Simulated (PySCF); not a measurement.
# Solver options tried on CF, part 2 of 4

PySCF 2.14.0; each run moves one setting of the base script, with the edits that it forces. The steps go on from the part before.

## 4. Convergence threshold 1e-11 hartree

Edit 2 changes convergence threshold: default → 1e-11 hartree.

Contents of input.py:

```python
from pyscf import gto, scf, mcscf, mrpt

mol = gto.M(
    atom='C 0 0 0; F 0 0 1.371',
    basis='lanl2dz',
    charge=0,
    spin=1,
    verbose=4,
)
mf = scf.ROHF(mol)
mf.conv_tol = 1e-11
mf.kernel()
mc = mcscf.CASSCF(mf, 6, 5)
mc.kernel()
mc.analyze()
mrpt.NEVPT(mc).kernel()
mf.dip_moment()
print('orbital energies (hartree):', mf.mo_energy[..., max(0, mol.nelec[1]-3):mol.nelec[0]+3].round(4))
```

On the command line:

```
$ python input.py
```

Output:

```text
[... 29 set-up lines left out, the same as in an earlier log ...]
SCF conv_tol = 1e-11
[... 5 set-up lines left out, the same as in an earlier log ...]
Set gradient conv threshold to 3.16228e-06
init E= -136.968081341199

WARN: HOMO -0.0153482571799537 >= LUMO -0.0153482571799503

cycle= 1 E= -137.082526127195  delta_E= -0.114  |g|= 0.425  |ddm|= 1.11
  HOMO = -0.237256265147754  LUMO = -0.030435207447653  gap/eV = 5.62789
cycle= 2 E= -137.124460235135  delta_E= -0.0419  |g|= 0.365  |ddm|= 0.587
  HOMO = -0.17177818745684  LUMO = 0.0224945551973681  gap/eV = 5.28643
cycle= 3 E= -137.154653289601  delta_E= -0.0302  |g|= 0.0442  |ddm|= 0.186
  HOMO = -0.144912460113198  LUMO = 0.0458487720280063  gap/eV = 5.19088
cycle= 4 E= -137.15568907731  delta_E= -0.00104  |g|= 0.0137  |ddm|= 0.0506
  HOMO = -0.144818946962168  LUMO = 0.0463991757175592  gap/eV = 5.20331
cycle= 5 E= -137.15587501806  delta_E= -0.000186  |g|= 0.00288  |ddm|= 0.0317
  HOMO = -0.144591343308372  LUMO = 0.0462042594280723  gap/eV = 5.19181
cycle= 6 E= -137.155882392617  delta_E= -7.37e-06  |g|= 0.00104  |ddm|= 0.00509
  HOMO = -0.144963061448466  LUMO = 0.0461634814885632  gap/eV = 5.20082
cycle= 7 E= -137.155883144715  delta_E= -7.52e-07  |g|= 0.000201  |ddm|= 0.00149
  HOMO = -0.144883349986729  LUMO = 0.0461614928236544  gap/eV = 5.19859
cycle= 8 E= -137.155883177475  delta_E= -3.28e-08  |g|= 3.46e-05  |ddm|= 0.000347
  HOMO = -0.144897704743584  LUMO = 0.0461632270057972  gap/eV = 5.19903
cycle= 9 E= -137.155883178493  delta_E= -1.02e-09  |g|= 9.37e-06  |ddm|= 6.79e-05
  HOMO = -0.144893955762914  LUMO = 0.0461630781424507  gap/eV = 5.19893
cycle= 10 E= -137.155883178547  delta_E= -5.45e-11  |g|= 7.37e-07  |ddm|= 1.21e-05
  HOMO = -0.144893957388325  LUMO = 0.0461630368702313  gap/eV = 5.19893
cycle= 11 E= -137.155883178548  delta_E= -3.98e-13  |g|= 6.44e-08  |ddm|= 1.08e-06
  HOMO = -0.144893948290992  LUMO = 0.0461630453854904  gap/eV = 5.19893
Extra cycle  E= -137.155883178548  delta_E= 5.68e-14  |g|= 2.86e-08  |ddm|= 7.22e-08
converged SCF energy = -137.155883178548

******** <class 'pyscf.mcscf.mc1step.CASSCF'> ********
CAS (3e+2e, 6o), ncore = 5, nvir = 7
max_cycle_macro = 50
max_cycle_micro = 4
conv_tol = 1e-07
conv_tol_grad = None
orbital rotation max_stepsize = 0.02
orbital rotation threshold for CI restart = 0.01
augmented hessian ah_max_cycle = 30
augmented hessian ah_conv_tol = 1e-12
augmented hessian ah_linear dependence = 1e-14
augmented hessian ah_level shift = 1e-08
augmented hessian ah_start_tol = 2.5
augmented hessian ah_start_cycle = 3
augmented hessian ah_grad_trust_region = 3
kf_trust_region = 3
kf_interval = 4
ci_response_space = 4
ci_grad_trust_region = 3
with_dep4 0
natorb = False
canonicalization = True
sorting_mo_energy = False
ao2mo_level = 2
internal_rotation = False
******** <class 'pyscf.fci.direct_spin1.FCISolver'> ********
max. cycles = 50
conv_tol = 1e-08
davidson only = False
linear dependence = 1e-12
level shift = 0.001
max iter space = 12
nroots = 1
pspace_size = 400
spin = None
CASCI E = -137.170175134768  S^2 = 0.7500000
Set conv_tol_grad to 0.000316228
macro iter   1 ( 21 JK    4 micro), CASSCF E = -137.184678738741  dE = -1.45036040e-02  S^2 = 0.7500000
               |grad[o]|=0.0326  |grad[c]|=0.0203  |ddm|=0.0645  |maxRot[o]|=0.313
macro iter   2 ( 21 JK    4 micro), CASSCF E = -137.209854042929  dE = -2.51753042e-02  S^2 = 0.7500000
               |grad[o]|=0.0456  |grad[c]|=0.0344  |ddm|=0.0541  |maxRot[o]|=0.296
macro iter   3 ( 21 JK    4 micro), CASSCF E = -137.219378482731  dE = -9.52443980e-03  S^2 = 0.7500000
               |grad[o]|=0.0373  |grad[c]|=0.017  |ddm|=0.0153  |maxRot[o]|=0.273
macro iter   4 ( 21 JK    4 micro), CASSCF E = -137.221918773845  dE = -2.54029111e-03  S^2 = 0.7500000
               |grad[o]|=0.0174  |grad[c]|=0.00735  |ddm|=0.0122  |maxRot[o]|=0.315
macro iter   5 ( 14 JK    4 micro), CASSCF E = -137.222318549788  dE = -3.99775943e-04  S^2 = 0.7500000
               |grad[o]|=0.00718  |grad[c]|=0.00213  |ddm|=0.0122  |maxRot[o]|=0.127
macro iter   6 ( 12 JK    4 micro), CASSCF E = -137.222348474052  dE = -2.99242643e-05  S^2 = 0.7500000
               |grad[o]|=0.00181  |grad[c]|=0.000387  |ddm|=0.00217  |maxRot[o]|=0.0243
macro iter   7 (  5 JK    2 micro), CASSCF E = -137.222349147782  dE = -6.73729261e-07  S^2 = 0.7500000
               |grad[o]|=0.000307  |grad[c]|=9.71e-05  |ddm|=0.000203  |maxRot[o]|=0.00284
macro iter   8 (  3 JK    1 micro), CASSCF E = -137.222349153300  dE = -5.51807489e-09  S^2 = 0.7500000
               |grad[o]|=4.98e-05  |grad[c]|=4.19e-05  |ddm|=4.73e-05  |maxRot[o]|=0.000214
1-step CASSCF converged in   8 macro (118 JK  27 micro) steps
CASSCF canonicalization
Density matrix diagonal elements [1.96625723e+00 1.96669862e+00 9.98225423e-01 3.35291446e-02
 3.34675636e-02 1.82202527e-03]
CASSCF energy = -137.222349153300
CASCI E = -137.222349153300  E(CI) = -9.39379565346444  S^2 = 0.7500000
Natural occ [1.97184263e+00 1.96680319e+00 9.98532346e-01 3.33629878e-02
 2.79437385e-02 1.51510264e-03]
Natural orbital (expansion on meta-Lowdin AOs) in CAS space
               #1        #2        #3        #4        #5
0 C 1s          -0.00000   0.00281  -0.00000  -0.00095   0.00000
0 C 2s           0.00000   0.05443  -0.00000   0.27453  -0.00000
0 C 3s           0.00000   0.08064   0.00000  -0.06508  -0.00000
0 C 2px          0.30553  -0.00000   0.17966   0.00000   0.75512
0 C 2py         -0.05721   0.00000   0.95949  -0.00000  -0.14139
0 C 2pz         -0.00000  -0.52460   0.00000   0.73235  -0.00000
0 C 3px         -0.00376   0.00000   0.00391  -0.00000   0.05956
0 C 3py          0.00070  -0.00000   0.02087  -0.00000  -0.01115
0 C 3pz          0.00000   0.07759   0.00000  -0.16028   0.00000
1 F 1s          -0.00000   0.00060  -0.00000   0.00064  -0.00000
1 F 2s          -0.00000  -0.10295   0.00000  -0.24947   0.00000
1 F 3s          -0.00000   0.02171   0.00000  -0.05982  -0.00000
1 F 2px          0.93419  -0.00000  -0.03954  -0.00000  -0.25146
1 F 2py         -0.17492   0.00000  -0.21119   0.00000   0.04708
1 F 2pz          0.00000   0.83539  -0.00000   0.42636  -0.00000
1 F 3px          0.00772   0.00000  -0.00407   0.00000   0.57370
1 F 3py         -0.00145  -0.00000  -0.02172  -0.00000  -0.10742
1 F 3pz          0.00000  -0.01915  -0.00000  -0.33284   0.00000
               #6
0 C 1s          -0.00000
0 C 2s           0.00000
0 C 3s          -0.00000
0 C 2px          0.00120
0 C 2py          0.00640
0 C 2pz          0.00000
0 C 3px          0.11771
0 C 3py          0.62868
0 C 3pz          0.00000
1 F 1s           0.00000
1 F 2s          -0.00000
1 F 3s           0.00000
1 F 2px          0.00253
1 F 2py          0.01351
1 F 2pz          0.00000
1 F 3px          0.14145
1 F 3py          0.75543
1 F 3pz          0.00000
<mo_coeff-mcscf|mo_coeff-hf>  1      1        0.99999991
<mo_coeff-mcscf|mo_coeff-hf>  2      2        0.99999900
<mo_coeff-mcscf|mo_coeff-hf>  3      3        0.93781581
<mo_coeff-mcscf|mo_coeff-hf>  4      5        0.99994647
<mo_coeff-mcscf|mo_coeff-hf>  5      4        0.72952297
<mo_coeff-mcscf|mo_coeff-hf>  5      7       -0.68042310
<mo_coeff-mcscf|mo_coeff-hf>  6      6        0.99937762
<mo_coeff-mcscf|mo_coeff-hf>  7      4        0.62392500
<mo_coeff-mcscf|mo_coeff-hf>  7      7        0.70337434
<mo_coeff-mcscf|mo_coeff-hf>  8      8        0.99995830
<mo_coeff-mcscf|mo_coeff-hf>  9      9        0.78107270
<mo_coeff-mcscf|mo_coeff-hf>  9      16       0.61222416
<mo_coeff-mcscf|mo_coeff-hf>  10     10       0.58511841
<mo_coeff-mcscf|mo_coeff-hf>  10     13       0.66654195
<mo_coeff-mcscf|mo_coeff-hf>  11     11       0.68899627
<mo_coeff-mcscf|mo_coeff-hf>  11     15       0.72475555
<mo_coeff-mcscf|mo_coeff-hf>  12     10      -0.79220141
<mo_coeff-mcscf|mo_coeff-hf>  12     13       0.58138578
<mo_coeff-mcscf|mo_coeff-hf>  13     12       0.95853739
<mo_coeff-mcscf|mo_coeff-hf>  14     14       0.93903455
<mo_coeff-mcscf|mo_coeff-hf>  15     9       -0.57081969
<mo_coeff-mcscf|mo_coeff-hf>  15     16       0.77901057
<mo_coeff-mcscf|mo_coeff-hf>  16     11      -0.72476025
<mo_coeff-mcscf|mo_coeff-hf>  16     15       0.68898032
<mo_coeff-mcscf|mo_coeff-hf>  17     17       0.92161747
<mo_coeff-mcscf|mo_coeff-hf>  18     18       0.99359872
** Largest CI components **
  [alpha occ-orbitals] [beta occ-orbitals]            CI coefficient
  [0 1 2]              [0 1]                           0.980878565222
 ** Mulliken pop on meta-lowdin orthogonal AOs  **
 ** Mulliken pop  **
pop of  0 C 1s            1.99999
pop of  0 C 2s            1.82912
pop of  0 C 3s            0.01359
pop of  0 C 2px           0.23536
pop of  0 C 2py           1.01572
pop of  0 C 2pz           0.72278
pop of  0 C 3px           0.00018
pop of  0 C 3py           0.00156
pop of  0 C 3pz           0.01322
pop of  1 F 1s            2.00000
pop of  1 F 2s            1.85619
pop of  1 F 3s            0.00158
pop of  1 F 2px           1.78876
pop of  1 F 2py           1.94716
pop of  1 F 2pz           1.55871
pop of  1 F 3px           0.00936
pop of  1 F 3py           0.00172
pop of  1 F 3pz           0.00498
 ** Mulliken atomic charges  **
charge of    0C =      0.16846
charge of    1F =     -0.16846
Mulliken spin population analysis on meta-Lowdin AOs:
 ** Mulliken pop on meta-lowdin orthogonal AOs  **
 ** Mulliken pop  **
pop of  0 C 1s            0.00000
pop of  0 C 2s           -0.00048
pop of  0 C 3s            0.00018
pop of  0 C 2px           0.03691
pop of  0 C 2py           0.91882
pop of  0 C 2pz           0.01337
pop of  0 C 3px           0.00003
pop of  0 C 3py           0.00101
pop of  0 C 3pz           0.00044
pop of  1 F 1s           -0.00000
pop of  1 F 2s           -0.00085
pop of  1 F 3s            0.00005
pop of  1 F 2px          -0.00314
pop of  1 F 2py           0.04434
pop of  1 F 2pz          -0.01199
pop of  1 F 3px           0.00021
pop of  1 F 3py           0.00129
pop of  1 F 3pz          -0.00018
 ** Mulliken atomic charges  **
charge of    0C =      5.02973
charge of    1F =      8.97027
spop of 0 C 1s          0.00000
spop of 0 C 2s         -0.00048
spop of 0 C 3s          0.00018
spop of 0 C 2px         0.03691
spop of 0 C 2py         0.91882
spop of 0 C 2pz         0.01337
spop of 0 C 3px         0.00003
spop of 0 C 3py         0.00101
spop of 0 C 3pz         0.00044
spop of 1 F 1s         -0.00000
spop of 1 F 2s         -0.00085
spop of 1 F 3s          0.00005
spop of 1 F 2px        -0.00314
spop of 1 F 2py         0.04434
spop of 1 F 2pz        -0.01199
spop of 1 F 3px         0.00021
spop of 1 F 3py         0.00129
spop of 1 F 3pz        -0.00018
Mulliken atomic spins:
spin of  0C =      0.97027
spin of  1F =      0.02973

******** <class 'pyscf.mrpt.nevpt2.NEVPT'> ********
NEVPT2 (3e+2e, 6o), ncore = 5, nvir = 7
root = 0
Natural occ [1.97184263e+00 1.96680319e+00 9.98532346e-01 3.33629878e-02
 2.79437385e-02 1.51510264e-03]
Natural orbital (expansion on meta-Lowdin AOs) in CAS space
               #1        #2        #3        #4        #5
0 C 1s          -0.00000   0.00281  -0.00000  -0.00095   0.00000
0 C 2s           0.00000   0.05443  -0.00000   0.27453  -0.00000
0 C 3s           0.00000   0.08064   0.00000  -0.06508  -0.00000
0 C 2px          0.30553  -0.00000   0.17966   0.00000   0.75512
0 C 2py         -0.05721   0.00000   0.95949  -0.00000  -0.14139
0 C 2pz         -0.00000  -0.52460   0.00000   0.73235  -0.00000
0 C 3px         -0.00376   0.00000   0.00391  -0.00000   0.05956
0 C 3py          0.00070  -0.00000   0.02087  -0.00000  -0.01115
0 C 3pz          0.00000   0.07759   0.00000  -0.16028   0.00000
1 F 1s          -0.00000   0.00060  -0.00000   0.00064  -0.00000
1 F 2s          -0.00000  -0.10295   0.00000  -0.24947   0.00000
1 F 3s          -0.00000   0.02171   0.00000  -0.05982  -0.00000
1 F 2px          0.93419  -0.00000  -0.03954  -0.00000  -0.25146
1 F 2py         -0.17492   0.00000  -0.21119   0.00000   0.04708
1 F 2pz          0.00000   0.83539  -0.00000   0.42636  -0.00000
1 F 3px          0.00772   0.00000  -0.00407   0.00000   0.57370
1 F 3py         -0.00145  -0.00000  -0.02172  -0.00000  -0.10742
1 F 3pz          0.00000  -0.01915  -0.00000  -0.33284   0.00000
               #6
0 C 1s          -0.00000
0 C 2s           0.00000
0 C 3s          -0.00000
0 C 2px          0.00120
0 C 2py          0.00640
0 C 2pz          0.00000
0 C 3px          0.11771
0 C 3py          0.62868
0 C 3pz          0.00000
1 F 1s           0.00000
1 F 2s          -0.00000
1 F 3s           0.00000
1 F 2px          0.00253
1 F 2py          0.01351
1 F 2pz          0.00000
1 F 3px          0.14145
1 F 3py          0.75543
1 F 3pz          0.00000
<CAS-nat-orb|mo-hf>  6      6        0.99858393
<CAS-nat-orb|mo-hf>  7      4        0.62399680
<CAS-nat-orb|mo-hf>  7      7        0.70335412
<CAS-nat-orb|mo-hf>  8      8        0.99979609
<CAS-nat-orb|mo-hf>  9      10       0.58517235
<CAS-nat-orb|mo-hf>  9      13       0.66658134
<CAS-nat-orb|mo-hf>  10     9        0.77942055
<CAS-nat-orb|mo-hf>  10     16       0.61313180
<CAS-nat-orb|mo-hf>  11     11       0.68884634
<CAS-nat-orb|mo-hf>  11     15       0.72467502
Sr    (-1)',   E = -0.00249505857673
Si    (+1)',   E = -0.02001577255604
Sijrs (0)  ,   E = -0.01192786327691
Sijr  (+1) ,   E = -0.01435310256680
Srsi  (-1) ,   E = -0.00963964440738
Srs   (-2) ,   E = -0.00309474972007
Sij   (+2) ,   E = -0.00634656569082
Sir   (0)' ,   E = -0.03449378860829
Nevpt2 Energy = -0.102366545403038
Dipole moment(X, Y, Z, Debye):  0.00000,  0.00000, -0.61425
orbital energies (hartree): [-0.724  -0.7064 -0.5706 -0.1449  0.0462  0.2466  0.4418]
```

It took 3.7 s on 1 thread, shared host.

Result: E(SCF) = -137.155883 Eh (no change), 11 cycles, E(CAS) − E(SCF) = -0.06647 Eh, NEVPT2 = -0.10237 Eh, μ = 0.61 D (of the SCF density).

Natural occupations of the active orbitals: 1.97, 1.97, 1.00, 0.03, 0.03, 0.00. All lie within 0.1 of a whole number.

(Continued in part 3 of 4.)
